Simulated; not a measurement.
# N₂H (doublet): inputs that go wrong at angle N2–N1–H3 = 72.1°

3 inputs are run for N₂H (doublet) as typed; the log has to tell whether the result can be used and what must change.

The runs use an electronic-structure code, Gaussian basis; the settings change from run to run.

15 further runs of the same task are left out: 1 for a known fault of the program, 12 that didn't finish, 2 set aside as unsound or not needed.

### Step 1. What is computed

The geometry derives from a PBE0/def2-TZVP stationary point (not a proven minimum). One angle is set to the value named; bond lengths are kept.

3 atoms, charge 0, spin multiplicity 2.

Atoms are counted from 1 here; the program's logs count them from 0.

Bond lengths: N1–N2 1.165 Å, N1–H3 1.057 Å, N2–H3 1.310 Å. Angles: N2–N1–H3 72.1°, N1–N2–H3 50.1°, N1–H3–N2 57.8°.

### Step 2. Attempt 1

Contents of in.yaml:

```yaml
crystal:
  periodic: [false, false, false]
  atoms:
    - {symbol: N, position_ang: [0.000000, -0.341313, 0.462062]}
    - {symbol: N, position_ang: [0.000000, 0.292460, -0.515077]}
    - {symbol: H, position_ang: [0.000000, 0.678886, 0.736711]}
basis:
  gaussian: {orbitals: cc-pVDZ}
magnetization: {spin_polarized: false, initial_magnetization: 1}
hamiltonian: {xc: pbe}
correlation: {active_space: {window: {electrons: 3, orbitals: 3}}}
```

Launch:

```
> dft run in.yaml --threads 1 --pin off --events-out ev --progress --plain --max-ram 2393MiB
```

Standard output:

```text
Error: invalid value for `correlation.active_space`: it starts from restricted Hartree–Fock orbitals; set hamiltonian.xc: hf without magnetization.spin_polarized
```

It took 0.03 s on 1 thread of Arm Neoverse V1, shared host.

**Diagnosis.** The run was refused. An active space is asked on a functional's orbitals. To mend it, start from Hartree-Fock.

### Step 3. Attempt 2

Contents of in.yaml:

```yaml
crystal:
  periodic: [false, false, false]
  atoms:
    - {symbol: N, position_ang: [0.000000, -0.341313, 0.462062]}
    - {symbol: N, position_ang: [0.000000, 0.292460, -0.515077]}
    - {symbol: H, position_ang: [0.000000, 0.678886, 0.736711]}
basis:
  gaussian: {orbitals: def2-SVPD}
magnetization: {spin_polarized: false, initial_magnetization: 1}
correlation: {method: ccsd, electrons: outside_noble_gas}
scf: {omitted_lower_state_checks: [cluster_reference]}
symmetry: c1
```

Same command.

Standard output:

```text
Error: YAML parse error: error: line 12 column 1: unknown field `symmetry`, expected one of crystal, accuracy, basis, kpoints, hamiltonian, magnetization, projection, total_charge, correlation, batch, efield, external_charges, scf, relax, neb, saddle, md, ramp, phonons, dielectric, real_time, elastic, magnetic_configurations, gw, evaluate, workflow, output, checkpoint, execution
  --> <input>:12:1
   |
10 | correlation: {method: ccsd, electrons: outside_noble_gas}
11 | scf: {omitted_lower_state_checks: [cluster_reference]}
12 | symmetry: c1
   | ^ unknown field `symmetry`, expected one of crystal, accuracy, basis, kpoints, hamiltonian, magnetization, projection, total_charge, correlation, batch, efield, external_charges, scf, relax, neb, saddle, md, ramp, phonons, dielectric, real_time, elastic, magnetic_configurations, gw, evaluate, workflow, output, checkpoint, execution
```

Run time: 0.03 s. Hardware: 1 thread of Arm Neoverse V1, shared host.

What is wrong: The run was refused. The input holds a key that the program doesn't read here. To mend it, remove it or spell it as the reference does.

### Step 4. Attempt 3

Contents of in.yaml:

```yaml
crystal:
  periodic: [false, false, false]
  atoms:
    - {symbol: N, position_ang: [0.000000, -0.341313, 0.462062]}
    - {symbol: N, position_ang: [0.000000, 0.292460, -0.515077]}
    - {symbol: H, position_ang: [0.000000, 0.678886, 0.736711]}
basis:
  gaussian: {orbitals: cc-pVDZ}
magnetization: {spin_polarized: true, initial_magnetization: 1}
correlation: {method: ccsd, electrons: all}
frozen_core: true
```

Launched as before.

Standard output:

```text
Error: YAML parse error: error: line 11 column 1: unknown field `frozen_core`, expected one of crystal, accuracy, basis, kpoints, hamiltonian, magnetization, projection, total_charge, correlation, batch, efield, external_charges, scf, relax, neb, saddle, md, ramp, phonons, dielectric, real_time, elastic, magnetic_configurations, gw, evaluate, workflow, output, checkpoint, execution
  --> <input>:11:1
   |
 9 | magnetization: {spin_polarized: true, initial_magnetization: 1}
10 | correlation: {method: ccsd, electrons: all}
11 | frozen_core: true
   | ^ unknown field `frozen_core`, expected one of crystal, accuracy, basis, kpoints, hamiltonian, magnetization, projection, total_charge, correlation, batch, efield, external_charges, scf, relax, neb, saddle, md, ramp, phonons, dielectric, real_time, elastic, magnetic_configurations, gw, evaluate, workflow, output, checkpoint, execution
```

Wall time 0.03 s (1 thread of Arm Neoverse V1, shared host).

**Diagnosis.** The run was refused. The input holds a key that the program doesn't read here. Fix: remove it or spell it as the reference does.

### Step 5. How the runs ended

| attempt | level | ended | cause | time |
| --- | --- | --- | --- | --- |
| 1 | CASSCF(3,3)/cc-pVDZ | refused | an active space is asked on a functional's orbitals | 0.03 s |
| 2 | CCSD on ROHF/def2-SVPD | refused | the input holds a key that the program doesn't read here | 0.03 s |
| 3 | CCSD on UHF/cc-pVDZ | refused | the input holds a key that the program doesn't read here | 0.03 s |

3 refused.
